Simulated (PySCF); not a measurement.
**Worked example: vertical energy of the triplet above the singlet of NClO (SMILES O=NCl)**

The species is NClO (3 atoms), meant as a singlet with charge 0. As SMILES, `O=NCl`. The shape is that of a GFN2-xTB optimisation.

```xyz
3

O     0.9954   -0.3260    0.5127
N     0.0059   -0.5514   -0.0561
Cl   -1.0013    0.8774   -0.4566
```

Both states at this one shape; open shells run unrestricted unless said. 1 Eh = 27.2114 eV.

```
                              level  program  singlet NClO (Eh)  triplet NClO (Eh)
                         PBE/STO-3G    PySCF        -582.997881        -582.918942
CCSD/STO-3G, 7 core orbitals frozen    PySCF        -582.226864        -582.154824
CISD/STO-3G, 7 core orbitals frozen    PySCF        -582.218981        -582.149786
```

Question: Work out the vertical gap, second state less first, at each level.

Answer: 
1. PBE/STO-3G: -582.918942 − (-582.997881) = 0.078939 Eh = 2.15 eV.
2. CCSD/STO-3G: -582.154824 − (-582.226864) = 0.072040 Eh = 1.96 eV.
3. CISD/STO-3G: -582.149786 − (-582.218981) = 0.069195 Eh = 1.88 eV.

No measured value is set beside it here; the levels span 1.88 to 2.15 eV. Minimal sets are far from the basis-set limit.

Time and hardware: 6 timed runs behind this (inputs of 3 atoms) took 0.74 to 5.1 s of wall time each (median 1 s), on one thread of Intel Xeon Platinum 8259CL (Skylake/Cascade Lake). The hosts were shared with other jobs, which can slow a run.
